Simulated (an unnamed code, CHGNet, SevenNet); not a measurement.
**Cubic perovskite CsSnBr3: equilibrium lattice constant a by level of theory**

No measured value is used here.

| level (code) | value (Å) |
|---|---|
| CHGNet 0.3.0 (CHGNet) | … |
| SevenNet-l3i5 (SevenNet) | … |
| LDA (unnamed code) | 5.665 |
| PBE (unnamed code) | 5.896 |
| PBE+SOC (unnamed code) | 5.896 |
| PBEsol (unnamed code) | … |
| PBEsol+SOC (unnamed code) | 5.760 |
| PBE-D3(BJ) (unnamed code) | 5.813 |
| PBE-D4 (unnamed code) | 5.818 |
| rVV10 (unnamed code) | … |
| HSE06 (unnamed code) | 5.872 |
| PBE0 (unnamed code) | 5.873 |

Task: Some entries are withheld; supply them.

Result: 
- CHGNet 0.3.0 (CHGNet), value (Å): 5.921
- SevenNet-l3i5 (SevenNet), value (Å): 5.887
- PBEsol (unnamed code), value (Å): 5.765
- rVV10 (unnamed code), value (Å): 5.839

CHGNet 0.3.0, SevenNet-l3i5, LDA, PBE, PBE+SOC, PBEsol, PBEsol+SOC, PBE-D3(BJ), PBE-D4, rVV10, HSE06, PBE0: the relaxation could not lower the start's symmetry, so the cell can be a saddle point above a distorted one. In the dispersion-corrected PBE rows (D3(BJ), D4), a distance lying near a switch of the dispersion term can move the cell. Cutoffs and k meshes differ between the levels. The unnamed code's density-functional and Hartree–Fock values are scalar-relativistic unless marked +SOC, with PAW data made under PBE.

Machine-learned potentials (CHGNet 0.3.0, SevenNet-l3i5) are trained on DFT data, which may include these solids.
